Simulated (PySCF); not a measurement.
## Computed spin Hamiltonian

C4H6Cl (doublet state).
Numbering: `[CH2:1]/[CH:2]=[CH:3]/[CH2:4][Cl:5]` (hydrogens: H6, H7 on C1; H8 on C2; H9 on C3; H10, H11 on C4)

Cartesian coordinates in Å at the GFN2-xTB level; atoms count from 1:
```xyz
11
C4H6Cl angstrom
C      2.059    0.033    0.017
C      0.780   -0.405   -0.174
C     -0.283    0.417   -0.507
C     -1.654   -0.070   -0.653
Cl    -2.588    0.271    0.893
H      2.307    1.076   -0.076
H      2.855   -0.643    0.269
H      0.578   -1.464   -0.070
H     -0.121    1.481   -0.589
H     -2.217    0.453   -1.425
H     -1.712   -1.148   -0.787
```

The hyperfine couplings belong to this conformer and change with its torsions.

Method used: UKS B3LYP, pcH-1 on C Cl H, non-relativistic, mean-field spin-orbit, GIAO in PySCF. Geometry: GFN2-xTB, one conformer, isolated molecule. A GFN2-xTB geometry isn't a minimum of the functional, and hyperfine couplings can be far from their values at a DFT geometry. No stability test was run, so a lower SCF solution isn't excluded. ⟨S²⟩ is 0.776 where a pure state has 0.75.

* g1, g2, g3: 2.00116, 2.00228, 2.00350
* g_iso: 2.00231
* Form of g: rhombic: the two nearest values differ by 48 % of g3 − g1
* ⟨S²⟩: 0.7757 (exact 0.7500)
* HOMO–LUMO gap, α and β orbitals: 5.72, 5.18 eV

Hyperfine couplings atom by atom, in MHz; T1 to T3 are the principal values of the dipolar part:

| atom | isotope | a_iso | of which spin–orbit | T1 | T2 | T3 | Mulliken spin population |
| --- | --- | --- | --- | --- | --- | --- | --- |
| C1 | 13C | 51.3 | -0.1 | -48.7 | -47.0 | 95.7 | 0.64 |
| C2 | 13C | -46.4 | 0.0 | -28.4 | 11.3 | 17.1 | -0.25 |
| C3 | 13C | 56.5 | 0.0 | -52.0 | -50.9 | 103.0 | 0.64 |
| C4 | 13C | -10.3 | 0.0 | -2.6 | -0.1 | 2.7 | -0.04 |
| Cl5 | 35Cl | 34.0 | 0.6 | -18.3 | -17.4 | 35.7 | 0.08 |
| H6 | 1H | -37.7 | 0.0 | -20.2 | -1.8 | 22.0 | -0.03 |
| H7 | 1H | -39.8 | 0.0 | -23.7 | -0.5 | 24.2 | -0.03 |
| H8 | 1H | 11.7 | 0.0 | -5.0 | -1.6 | 6.5 | 0.01 |
| H9 | 1H | -39.3 | 0.0 | -21.2 | -2.4 | 23.6 | -0.03 |
| H10 | 1H | 27.6 | 0.0 | -4.2 | -1.8 | 6.0 | 0.01 |
| H11 | 1H | 5.0 | 0.0 | -3.7 | -2.2 | 6.0 | 0.00 |

Largest spin populations (Mulliken): C3 (+0.64), C1 (+0.64), C2 (-0.25) and Cl5 (+0.08). The positive populations add up to 1.38 and the negative ones to -0.38, together 2S = 1. The angles at C3 add up to 359.8°, so it is planar; its axial dipolar tensor and the negative coupling of its proton fit spin in a p orbital normal to that plane.

Under fast tumbling the dipolar parts average out, and these isotropic splittings remain: 1 × 1H (H7, I = 1/2, 2 lines) with 1.42 mT, 1 × 1H (H9, I = 1/2, 2 lines) with 1.40 mT, 1 × 1H (H6, I = 1/2, 2 lines) with 1.35 mT, 1 × 35Cl (Cl5, I = 3/2, 4 lines) with 1.21 mT, 2 × 1H (H10/H11, I = 1/2, 3 lines) with 0.58 mT and 1 × 1H (H8, I = 1/2, 2 lines) with 0.42 mT.

Class means assume fast exchange of nuclei equivalent by connectivity; if that motion is slow, each nucleus keeps its own coupling. H6 and H7 aren't averaged: C1 is flat or nearly so (angle sum 360°), and its turn about the short C1–C2 bond (1.36 Å) is taken as slow. The 1H value of +16.3 MHz is a mean of couplings from 5.0 to 27.6 MHz in this one geometry, not an average over conformers.

Main isotope only: 35Cl (natural samples also hold 24 % 37Cl, magnetic too, which adds its own pattern).

The 13C coupling of C3 (56.5 MHz) shows only in satellite lines or after enrichment, since that isotope makes up about 1.07 % of natural carbon.

β density exceeds α density at some nuclei, such as C2 (-0.0413), C4 (-0.0091) and H7 (-0.0089), spin density in bohr⁻³. In a single determinant that takes different orbitals for the two spins, that is spin polarisation.

The PySCF run behind this (11 atoms in its input) took 42 s of wall time on one thread (processor not recorded).
